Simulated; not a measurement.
# C2H2FN: geometry optimisation

The task: find the minimum of C2H2FN nearest to the start.

Method: RKS PBE-D4/def2-SVP; program: unnamed code.

**1. The starting structure**

6 atoms, charge 0, spin multiplicity 1.

Atoms are counted from 1 here; the program's logs count them from 0.

Bond lengths: F1–C2 1.366 Å, C2–C3 1.436 Å, C2–N4 1.493 Å, C2–H5 1.105 Å, C3–N4 1.280 Å, C3–H6 1.102 Å. Angles: F1–C2–C3 119.9°, F1–C2–N4 116.6°, F1–C2–H5 110.9°, C3–C2–N4 51.8°, C3–C2–H5 125.5°, N4–C2–H5 119.3°, C2–C3–N4 66.4°, C2–C3–H6 155.1°, N4–C3–H6 138.4°, C2–N4–C3 61.8°.

As a file:

```
F    -1.56371   -0.06057   -0.65857
C    -0.21558    0.12125   -0.53045
C     0.40975   -0.04535    0.75147
N     0.57304   -1.04444   -0.03145
H     0.18207    0.72671   -1.36498
H     0.65643    0.23851    1.78780
```

**2. Relaxation**

The input, input.yaml:

```yaml
crystal:
  periodic: [false, false, false]
  atoms:
    - { symbol: F, position_ang: [-1.563708, -0.060575, -0.658571] }
    - { symbol: C, position_ang: [-0.215584, 0.12125, -0.530452] }
    - { symbol: C, position_ang: [0.409754, -0.045355, 0.751465] }
    - { symbol: "N", position_ang: [0.57304, -1.044443, -0.031455] }
    - { symbol: H, position_ang: [0.182071, 0.72671, -1.364983] }
    - { symbol: H, position_ang: [0.656427, 0.238514, 1.787795] }
basis:
  gaussian: { orbitals: def2-SVP }
hamiltonian:
  xc: pbe
  dispersion: d4
output:
  forces: true
relax:
  f_tol: 0.003
  max_steps: 120
```

Command:

```
$ dft run input.yaml --threads 1 --pin off --max-ram 2560MiB --backend cpu --events-out ev --progress --plain --runs-dir out
```

Standard output, cut to the lines that bear on the results:

```text
Warning: RAYON_NUM_THREADS=1 ignored (pool sized by the plan → 1); use --threads N
[...]
Functional definition: PBE
[...]
752 factors; their error is unknown
[...]
mean field -6299.37943920 eV, -231.4979245180 hartree, gradient 6.1e-6 eV, S^2 0.000000; 0 other end points of the search recorded, 0 dependent functions left out
[...]
reference -6299.37946007 eV, -231.4979252849 hartree; 15, 15 occupied and 51, 51 virtual orbitals, 752 factors
relax step   1: F+E_penalty+E_count = -6299.45768040 eV  Δ(F+E_penalty+E_count) = +0.000e0 eV  max|allowed force component| = 6.722e-3 eV/Å  Δτ_max = 0.0000 Å  (28 SCF iters, accepted)
[...]
relax step   2: F+E_penalty+E_count = -6299.45768225 eV  Δ(F+E_penalty+E_count) = -1.848e-6 eV  max|allowed force component| = 2.530e-3 eV/Å  Δτ_max = 0.0002 Å  (31 SCF iters, accepted)
752 factors; their error is unknown
[...]
mean field -6299.37944124 eV, -231.4979245929 hartree, gradient 2.4e-5 eV, S^2 0.000000; 1 other end points of the search recorded, 0 dependent functions left out
[...]
reference -6299.37946211 eV, -231.4979253598 hartree; 15, 15 occupied and 51, 51 virtual orbitals, 752 factors
Total energy: -6299.45770312 eV, -231.5008006637 hartree
Atom 0 at    -1.563768    -0.060526    -0.658600 Å, force    -0.001172     0.000215    -0.000972 eV/Å
Atom 1 at    -0.215574     0.121073    -0.530483 Å, force     0.000341    -0.002335     0.001812 eV/Å
Atom 2 at     0.409853    -0.045389     0.751454 Å, force     0.002530    -0.000907     0.002040 eV/Å
Atom 3 at     0.573046    -1.044525    -0.031343 Å, force    -0.001198     0.002230    -0.000565 eV/Å
Atom 4 at     0.182060     0.726887    -1.364894 Å, force     0.000330     0.000644    -0.000993 eV/Å
Atom 5 at     0.656382     0.238580     1.787666 Å, force    -0.000832     0.000153    -0.001322 eV/Å
Dipole moment:     0.203014     0.373470     0.232601 e Å
```

Run time: 4.4 s. Hardware: 1 thread of Arm Neoverse V2, shared host; peak memory 0.12 GiB.

Energy and force along the way:

```csv
step,energy from step 1 (eV),largest force component (eV/Å)
1,0.0000,0.0067
2,0.0000,0.0025
```

Bond lengths before and after, largest changes first:

```
 bond  before (Å)  after (Å)  change (Å)
C3–H6       1.102      1.102      -0.000
C2–H5       1.105      1.105      +0.000
C3–N4       1.280      1.280      -0.000
C2–C3       1.436      1.436      +0.000
F1–C2       1.366      1.366      +0.000
C2–N4       1.493      1.493      -0.000
```

**3. Outcome**

| quantity | value |
| --- | --- |
| energy gained | 0.0000 eV |
| root mean square move | 0.000 Å |
| dipole moment | 2.33 D |

Bond lengths: F1–C2 1.366 Å, C2–C3 1.436 Å, C2–N4 1.493 Å, C2–H5 1.105 Å, C3–N4 1.280 Å, C3–H6 1.102 Å. Angles: F1–C2–C3 119.9°, F1–C2–N4 116.7°, F1–C2–H5 110.9°, C3–C2–N4 51.8°, C3–C2–H5 125.5°, N4–C2–H5 119.4°, C2–C3–N4 66.4°, C2–C3–H6 155.0°, N4–C3–H6 138.4°, C2–N4–C3 61.8°. No frequencies were computed here.
